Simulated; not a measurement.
Input for the program: R-wB97X-V/def2-TZVPPD on H2S (SMILES S) with ghost functions, monomers drawn apart or pushed together. Files ending in .json are basis or fitting sets from the Basis Set Exchange.

Input:
```yaml
crystal:
  periodic: [false, false, false]
  atoms:
    - {symbol: S, position_ang: [0.41754810, -0.42975597, 3.70540647]}
    - {symbol: H, position_ang: [0.23001667, -0.28321420, 2.38161093]}
    - {symbol: H, position_ang: [-0.89562755, -0.32857368, 3.96531590]}
basis:
  gaussian:
    orbitals: def2-TZVPPD.json
    ghost_atoms:
      - {symbol: C, position_ang: [-0.17321058, -0.67326616, 0.00477811]}
      - {symbol: C, position_ang: [-0.05183494, 0.63968581, 0.14238068]}
      - {symbol: H, position_ang: [-1.13728974, -1.16475925, 0.05475433]}
      - {symbol: H, position_ang: [0.68644867, -1.31057225, -0.16351888]}
      - {symbol: H, position_ang: [0.91217264, 1.13126436, 0.09237300]}
      - {symbol: H, position_ang: [-0.91156271, 1.27696807, 0.31066209]}
hamiltonian:
  xc: {name: wB97X-V}
scf: {lower_state_search: off}
```

The head of its log:

```
WARN dft: RAYON_NUM_THREADS=1 ignored (pool sized by the plan → 1); use --threads N
Functional definition: wB97X-V
these checks for a lower state are left out or cut short: stability, starts, cluster_reference, orbital_swaps, neighbouring_geometries, increment
integrals: 0.16 GiB planned
977 factors; their error is unknown
integrals: 0.20 GiB planned
307 factors; integrals over basis functions are off by at most 3.8e-5 eV
mean field: 1.32 GiB planned
mean field evaluation 1: about -10866.2929 eV, gradient 1.0e1 eV
mean field evaluation 2: about -10866.5973 eV, gradient 6.5e0 eV
```

### Question
What total energy does the run end on?

### Answer
-399.3436 hartree.
